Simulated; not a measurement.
## Redistribution: C5H10 + CH2ClF → C4H7F + C2H5Cl

Species: C5H10 `CC=C(C)C`, singlet; CH2ClF (chlorofluoromethane) `FCCl`, singlet; C4H7F `C/C=C(/C)F`, singlet; C2H5Cl (chloroethane) `CCCl`, singlet. The partners trade CH3 for F; both sit on C, so the bond types are kept.

Shapes, held fixed at every level: PBE0-D4/def2-TZVP. Programs: an electronic-structure code. The zero-point and thermal change to 298 K, harmonic and unscaled (PBE0-D4/def2-TZVP), is +0.1 kJ/mol.

(1) Estimate ΔH(298 K) of this reaction.

## Answers

(1) The highest level, CCSD(T)/CBS estimate, gives ΔH(298 K) = -25.3 kJ/mol; the levels span -31.9 to -24.3. The column of differences is taken from that level and isn't an error. No measured value is set beside it here. The CBS estimate extrapolates MP2 from def2-TZVPP and def2-QZVPP and adds CCSD(T) − MP2 in the triple-zeta set, cores frozen. Core time is wall time times threads, on shared x86 and Arm servers, and rough.

```
               level                   kind  ΔH(298 K) (kJ/mol)  less CCSD(T)/CBS estimate core time (sum over the molecules)
       HF/def2-TZVPP           Hartree–Fock               -31.9                       -6.6                                  –
r2SCAN-D4/def2-TZVPP               meta-GGA               -28.9                       -3.6                               38 s
 BHLYP-D4/def2-TZVPP          global hybrid               -27.6                       -2.3                               23 s
  PBE0-D4/def2-TZVPP          global hybrid               -26.2                       -0.9                               22 s
        MP2/def2-SVP    perturbation theory               -27.3                       -2.0                                  –
  CCSD(T)/def2-TZVPP  coupled cluster or CI               -24.3                       +1.0                             54 min
CCSD(T)/CBS estimate  coupled cluster or CI               -25.3                        0.0                             58 min
```

Time and hardware: 24 of the runs behind this (inputs of 5 to 15 atoms) needed 0.35 s to 13 min of wall time each (median 2.8 s), on 2 to 4 threads of various Arm Neoverse and Intel Xeon processors. Of these: PBE0-D4/def2-TZVPP single point (4 runs), 0.6 to 3.2 s each; CCSD(T)/def2-SVP single point (4 runs), 0.35 to 8.5 s each; r2SCAN-D4/def2-TZVPP single point (4 runs), 1.4 to 5.5 s each; PBE0-D4/def2-TZVP vibrational analysis (4 runs), 9.5 s to 3.7 min each. This isn't a like-for-like benchmark. The hosts were shared, so the times are rough. The program was a development build.
